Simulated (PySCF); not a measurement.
Malondialdehyde, C3H4O2.
SMILES with atom numbers: `[O:1]=[CH:2][CH2:3][CH:4]=[O:5]` (hydrogens: H6 on C2; H7, H8 on C3; H9 on C4)

The calculation used MP2 and CCSD/aug-cc-pVDZ in PySCF, restricted Hartree–Fock reference, frozen core, non-relativistic, gas phase, PBE0-D3(BJ)/def2-SVP geometry.

E(HF) = -265.67374 Eh.

How large is the problem?

151 basis functions and 38 electrons; 5 orbitals frozen, which leaves o = 14 correlated occupied and v = 132 virtual orbitals. That is o·v = 1848 singles and o·v(o·v + 1)/2 = 1708476 distinct closed-shell doubles amplitudes before symmetry; the costliest CCSD step grows as o²v⁴ = 6.0 × 10^10.

What are the MP2 and CCSD correlation energies?

MP2 -0.7914 Eh and CCSD -0.8213 Eh, which gives totals of -266.46510 and -266.49502 Eh. That is 0.798 eV for each correlated electron at CCSD (2156 kJ/mol in all, 0.308 % of the total energy); MP2 gives 96.4 % of the CCSD value.

What is the T1 diagnostic?

0.0165, below the customary warning level of 0.02. It is the norm of the spatial-orbital singles amplitudes over the root of the number of correlated electrons, so the norm is 0.087.

How does correlation change the dipole moment?

HF gives 3.48 D and CCSD (unrelaxed density) 2.90 D, a change of -0.58 D.

No triples correction and no basis-set extrapolation were made.

Shape of the structure used: `[O:1]=[CH:2][CH2:3][CH:4]=[O:5]`: O1–C2–C3–C4 11°, C2–C3–C4–O5 144°.

One conformer stands for the species.

The PySCF run behind this (9 atoms in its input) took 4.1 min on one thread (processor not recorded).
